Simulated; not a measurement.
# Si₂H₄+ (doublet): energies up the ladder, part 2 of 2

The task, for Si₂H₄+ (doublet): energies up the ladder. Charge +1. Spin multiplicity 2.

Gaussian bases. Earlier steps stand in the parts before.

## 7. Single point, B3LYP-D4/def2-TZVPP

The input, input.yaml:

```yaml
crystal:
  periodic: [false, false, false]
  atoms:
    - { symbol: Si, position_ang: [-1.11752047, -0.00327351, 0.00547273] }
    - { symbol: Si, position_ang: [1.11752045, 0.00327052, -0.00548722] }
    - { symbol: H, position_ang: [-1.8575944, 1.27010557, 0.04846428] }
    - { symbol: H, position_ang: [-1.85050388, -1.28097005, -0.03029347] }
    - { symbol: H, position_ang: [1.85759112, -1.27009228, -0.04901949] }
    - { symbol: H, position_ang: [1.85050717, 1.28094976, 0.03082317] }
magnetization:
  spin_polarized: true
  initial_magnetization: 1
total_charge: 1
basis:
  gaussian: { orbitals: def2-TZVPP }
hamiltonian:
  xc: { name: B3LYP }
  dispersion: d4
```

On the command line:

```
$ dft run input.yaml --threads 4 --pin off --max-ram 10240MiB --backend cpu --events-out ev --progress --plain --runs-dir out
```

What it wrote:

```text
Warning: RAYON_NUM_THREADS=4 ignored (pool sized by the plan → 4); use --threads N
Engine: dft, x86_64-unknown-linux-gnu
Functional definition: B3LYP
  parameter a0 = 0.2
  parameter ax = 0.72
  parameter ac = 0.81
  exchange = (1 - a0 - ax)*slater_x + ax*b88_x + a0*exact_x
  correlation = (1 - ac)*vwn_rpa_c + ac*lyp_c
818 factors; their error is unknown
mean field evaluation 1: about -15811.4703 eV, gradient 1.1e1 eV
mean field evaluation 2: about -15812.1463 eV, gradient 5.2e0 eV
mean field evaluation 4: about -15812.2789 eV, gradient 1.4e-1 eV
mean field evaluation 8: about -15812.2958 eV, gradient 1.7e-2 eV
mean field -15812.29583466 eV, -581.0911539648 hartree, gradient 1.7e-5 eV, S^2 0.753117; 0 other end points of the search recorded, 0 dependent functions left out
reference -15812.29608328 eV, -581.0911631012 hartree; 16, 15 occupied and 124, 125 virtual orbitals, 818 factors
Total energy: -15812.44382024 eV, -581.0965923343 hartree
```

Run time: 1.4 s. Hardware: 4 threads of Intel Xeon Platinum 8375C at 2.90GHz (Ice Lake), shared host; peak memory 0.28 GiB.

## 8. Single point, wB97M-V/def2-TZVPP

Edit input.yaml of step 7 so:

```diff
@@ -16,3 +16,2 @@
 hamiltonian:
-  xc: { name: B3LYP }
-  dispersion: d4
+  xc: { name: wB97M-V }
```

On the command line:

```
$ dft run input.yaml --threads 4 --pin off --max-ram 10240MiB --backend cpu --events-out ev --progress --plain --runs-dir out
```

What it wrote, cut to the lines that bear on the results:

```text
Warning: RAYON_NUM_THREADS=4 ignored (pool sized by the plan → 4); use --threads N
[...]
Functional definition: wB97M-V
[...]
  gx(w, u) = 1 - cx + cx01*u + cx10*w
  gss(w, u) = css00 + css04*u^4 + css10*w + css20*w^2 + css43*w^4*u^3
  gos(w, u) = cos00 + cos10*w + (cos20 + cos21*u)*w^2 + (cos60 + cos61*u)*w^6
[...]
      + integral(e_c_pw_mod_opposite_spin*gos(b97_w_opposite, b97_u_opposite)) + vv10(b, c)
818 factors; their error is unknown
188 factors; integrals over basis functions are off by at most 1.6e-5 eV
[...]
mean field -15809.41646357 eV, -580.9853390289 hartree, gradient 3.2e-5 eV, S^2 0.751751; 0 other end points of the search recorded, 0 dependent functions left out
reference -15809.41651232 eV, -580.9853408205 hartree; 16, 15 occupied and 124, 125 virtual orbitals, 818 factors
Total energy: -15809.41651232 eV, -580.9853408205 hartree
```

Run time: 2.9 s. Hardware: 4 threads of Intel Xeon Platinum 8375C at 2.90GHz (Ice Lake), shared host; peak memory 0.42 GiB.

## 9. Single point, B2PLYP/def2-TZVPP

Edit input.yaml of step 8 so:

```diff
@@ -16,2 +16,2 @@
 hamiltonian:
-  xc: { name: wB97M-V }
+  xc: { name: B2PLYP }
```

On the command line:

```
$ dft run input.yaml --threads 4 --pin off --max-ram 10240MiB --backend cpu --events-out ev --progress --plain --runs-dir out
```

What it wrote, cut to the lines that bear on the results:

```text
Warning: RAYON_NUM_THREADS=4 ignored (pool sized by the plan → 4); use --threads N
[...]
Functional definition: B2PLYP
[...]
789 factors; integrals over basis functions are off by at most 8.2e-4 eV
[...]
mean field -15802.44292521 eV, -580.7290662211 hartree, gradient 5.7e-6 eV, S^2 0.755036; 0 other end points of the search recorded, 0 dependent functions left out
10 core orbitals not correlated: weight in the atoms' cores, before any rotation towards them, 1.000 or more for the frozen orbitals, at most 0.000 for the correlated occupied ones
reference -15802.44308183 eV, -580.7290719767 hartree; 6, 5 occupied and 124, 125 virtual orbitals, 789 factors
second order -6.89199700 eV of doubles, -0.00000000 eV of singles
Total energy: -15804.30392102 eV, -580.7974565556 hartree
```

It took 1.5 s on 4 threads of Intel Xeon Platinum 8375C at 2.90GHz (Ice Lake), shared host; peak memory 0.26 GiB.

## 10. Single point, LDA/def2-TZVPP

Edit input.yaml of step 9 so:

```diff
@@ -16,2 +16,2 @@
 hamiltonian:
-  xc: { name: B2PLYP }
+  xc: lda
```

On the command line:

```
$ dft run input.yaml --threads 4 --pin off --max-ram 10240MiB --backend cpu --events-out ev --progress --plain --runs-dir out
```

What it wrote:

```text
Warning: RAYON_NUM_THREADS=4 ignored (pool sized by the plan → 4); use --threads N
[... 1 set-up line as earlier in the session ...]
Functional definition: SPW92
  exchange = slater_x
  correlation = pw_c
812 factors; their error is unknown
mean field evaluation 1: about -15745.0257 eV, gradient 1.5e1 eV
mean field evaluation 2: about -15746.1219 eV, gradient 9.5e0 eV
mean field evaluation 4: about -15746.6583 eV, gradient 2.7e-1 eV
mean field evaluation 8: about -15746.6247 eV, gradient 1.2e-3 eV
mean field -15746.62467672 eV, -578.6777834239 hartree, gradient 4.6e-6 eV, S^2 0.751883; 0 other end points of the search recorded, 0 dependent functions left out
reference -15746.62471553 eV, -578.6777848503 hartree; 16, 15 occupied and 124, 125 virtual orbitals, 812 factors
Total energy: -15746.62471553 eV, -578.6777848503 hartree
```

Run time: 0.59 s. Hardware: 4 threads of Intel Xeon Platinum 8375C at 2.90GHz (Ice Lake), shared host; peak memory 0.17 GiB.

## 11. Single point, PBE0-D4/def2-SVP

Edit input.yaml of step 10 so:

```diff
@@ -14,4 +14,5 @@
 basis:
-  gaussian: { orbitals: def2-TZVPP }
+  gaussian: { orbitals: def2-SVP }
 hamiltonian:
-  xc: lda
+  xc: pbe0
+  dispersion: d4
```

On the command line:

```
$ dft run input.yaml --threads 4 --pin off --max-ram 10240MiB --backend cpu --events-out ev --progress --plain --runs-dir out
```

What it wrote:

```text
Warning: RAYON_NUM_THREADS=4 ignored (pool sized by the plan → 4); use --threads N
[... 2 set-up lines as earlier in the session ...]
  parameter a = 0.25
[... 2 set-up lines as earlier in the session ...]
  exchange = (1 - a)*pbe_x(kappa = kappa, mu = beta*pi^2/3) + a*exact_x
[... 1 set-up line as earlier in the session ...]
540 factors; integrals over basis functions are off by at most 1.1e-3 eV
mean field evaluation 1: about -15798.3662 eV, gradient 6.2e0 eV
mean field evaluation 2: about -15798.6735 eV, gradient 1.8e0 eV
mean field evaluation 4: about -15798.6963 eV, gradient 6.1e-1 eV
mean field evaluation 8: about -15798.7183 eV, gradient 2.7e-2 eV
mean field evaluation 16: about -15798.7184 eV, gradient 2.0e-5 eV
mean field -15798.71835701 eV, -580.5921908641 hartree, gradient 2.0e-5 eV, S^2 0.753840; 0 other end points of the search recorded, 0 dependent functions left out
reference -15798.71838078 eV, -580.5921917378 hartree; 16, 15 occupied and 40, 41 virtual orbitals, 540 factors
Total energy: -15798.79370451 eV, -580.5949598339 hartree
```

It took 0.49 s on 4 threads of Intel Xeon Platinum 8375C at 2.90GHz (Ice Lake), shared host; peak memory 0.14 GiB.

## 12. Single point, PBE-D4/def2-SVP

Edit input.yaml of step 11 so:

```diff
@@ -16,3 +16,3 @@
 hamiltonian:
-  xc: pbe0
+  xc: pbe
   dispersion: d4
```

On the command line:

```
$ dft run input.yaml --threads 4 --pin off --max-ram 10240MiB --backend cpu --events-out ev --progress --plain --runs-dir out
```

What it wrote, cut to the lines that bear on the results:

```text
Warning: RAYON_NUM_THREADS=4 ignored (pool sized by the plan → 4); use --threads N
[... 6 set-up lines as earlier in the session ...]
624 factors; their error is unknown
mean field evaluation 1: about -15796.1987 eV, gradient 1.0e1 eV
mean field evaluation 2: about -15797.0354 eV, gradient 3.9e0 eV
mean field evaluation 4: about -15797.1628 eV, gradient 1.4e-1 eV
mean field evaluation 8: about -15797.1004 eV, gradient 1.1e-2 eV
mean field -15797.10039628 eV, -580.5327319040 hartree, gradient 1.1e-5 eV, S^2 0.753382; 0 other end points of the search recorded, 0 dependent functions left out
reference -15797.10042810 eV, -580.5327330733 hartree; 16, 15 occupied and 40, 41 virtual orbitals, 624 factors
Total energy: -15797.18995971 eV, -580.5360232992 hartree
```

Run time: 0.42 s. Hardware: 4 threads of Intel Xeon Platinum 8375C at 2.90GHz (Ice Lake), shared host; peak memory 0.12 GiB.

## 13. Single point, CCSD(T)/def2-TZVPP

Edit input.yaml of step 12 so:

```diff
@@ -14,5 +14,6 @@
 basis:
-  gaussian: { orbitals: def2-SVP }
-hamiltonian:
-  xc: pbe
-  dispersion: d4
+  gaussian: { orbitals: def2-TZVPP }
+correlation:
+  method: ccsd_t
+scf:
+  omitted_lower_state_checks: [cluster_reference]
```

On the command line:

```
$ dft run input.yaml --threads 4 --pin off --max-ram 10240MiB --backend cpu --events-out ev --progress --plain --runs-dir out
```

What it wrote, cut to the lines that bear on the results:

```text
Warning: RAYON_NUM_THREADS=4 ignored (pool sized by the plan → 4); use --threads N
[...]
Functional definition: HF
[...]
789 factors; integrals over basis functions are off by at most 8.2e-4 eV
[...]
mean field -15779.61925124 eV, -579.8903116730 hartree, gradient 3.7e-6 eV, S^2 0.760890; 0 other end points of the search recorded, 0 dependent functions left out
10 core orbitals not correlated: weight in the atoms' cores, before any rotation towards them, 1.000 or more for the frozen orbitals, at most 0.000 for the correlated occupied ones
reference -15779.61925124 eV, -579.8903116730 hartree; 6, 5 occupied and 124, 125 virtual orbitals, 789 factors
second order -5.49399989 eV of doubles, -0.00000000 eV of singles
cycle   1  -6.30591879 eV  change   -8.1e-1 eV  update   7.1e-2
[...]
cycle   9  -6.63279002 eV  change    6.1e-7 eV  update   8.9e-6
perturbative correction -0.21866612 eV, -0.0080358316 hartree
Total energy: -15786.47070738 eV, -580.1420980421 hartree
Checks for a lower state left out: cluster_reference
```

It took 3.5 s on 4 threads of Intel Xeon Platinum 8375C at 2.90GHz (Ice Lake), shared host; peak memory 1 GiB.

## 14. Single point, CCSD(T)/def2-QZVPP

Edit input.yaml of step 13 so:

```diff
@@ -14,3 +14,3 @@
 basis:
-  gaussian: { orbitals: def2-TZVPP }
+  gaussian: { orbitals: def2-QZVPP.json }
 correlation:
```

On the command line:

```
$ dft run input.yaml --threads 4 --pin off --max-ram 10240MiB --backend cpu --events-out ev --progress --plain --runs-dir out
```

What it wrote, cut to the lines that bear on the results:

```text
Warning: RAYON_NUM_THREADS=4 ignored (pool sized by the plan → 4); use --threads N
[...]
[... 1 set-up line as earlier in the session ...]
[...]
1511 factors; integrals over basis functions are off by at most 6.8e-4 eV
[...]
mean field -15780.10567851 eV, -579.9081875455 hartree, gradient 6.9e-6 eV, S^2 0.761500; 0 other end points of the search recorded, 0 dependent functions left out
10 core orbitals not correlated: weight in the atoms' cores, before any rotation towards them, 1.000 or more for the frozen orbitals, at most 0.000 for the correlated occupied ones
reference -15780.10567851 eV, -579.9081875455 hartree; 6, 5 occupied and 244, 245 virtual orbitals, 1511 factors
second order -5.89425323 eV of doubles, -0.00000000 eV of singles
cycle   1  -6.62263008 eV  change   -7.3e-1 eV  update   7.0e-2
[...]
cycle   9  -6.94783365 eV  change   -3.6e-6 eV  update   9.7e-6
perturbative correction -0.24113853 eV, -0.0088616776 hartree
Total energy: -15787.29465070 eV, -580.1723774004 hartree
Checks for a lower state left out: cluster_reference
```

Wall time 29 s (4 threads of Intel Xeon Platinum 8375C at 2.90GHz (Ice Lake), shared host); peak memory 8.6 GiB.

## 15. Extrapolation to the basis-set limit

CCSD(T)/CBS estimate, frozen core: CCSD(T) correlation extrapolated, from def2-TZVPP and def2-QZVPP: mean field -15780.1727 eV, total -15787.6117 eV. The exponents are 7.88 (mean field) and 2.97 (correlation).

## 16. Geometries side by side

```csv
level,Si1–Si2 (Å),rotational constants (MHz),highest frequency (cm⁻¹),CPU time
PBE0-D4/def2-TZVPP,2.2351,"76978, 6035.2, 5596.4",2329,16 s
```

Constants are for the commonest isotopes at the equilibrium geometry; times are CPU times of the relaxations.

## 17. Total energies

```csv
level,energy (eV),CPU time
PBE-D4/def2-TZVPP,-15802.7845,2.6 s
r2SCAN-D4/def2-TZVPP,-15809.5097,4.9 s
B3LYP-D4/def2-TZVPP,-15812.4438,4.6 s
wB97M-V/def2-TZVPP,-15809.4165,10 s
B2PLYP/def2-TZVPP,-15804.3039,5.3 s
LDA/def2-TZVPP,-15746.6247,1.7 s
PBE0-D4/def2-SVP,-15798.7937,1.6 s
PBE-D4/def2-SVP,-15797.1900,1.3 s
CCSD(T)/def2-TZVPP,-15786.4707,12 s
CCSD(T)/def2-QZVPP,-15787.2947,1.9 min
CCSD(T)/CBS,-15787.6117,-
```

## 18. Summary of results

What follows sums up all 2 parts.

| quantity | value |
| --- | --- |
| Si1–Si2 at PBE0-D4/def2-TZVPP | 2.235 Å |
| frequencies at PBE0-D4/def2-TZVPP | 353 to 2329 cm⁻¹ |
| energy at CCSD(T)/CBS | -15787.612 eV |

What this shows: No mode is imaginary, so the geometry is a minimum. These totals serve in differences with atoms or fragments at the same level; alone they don't rank the methods.
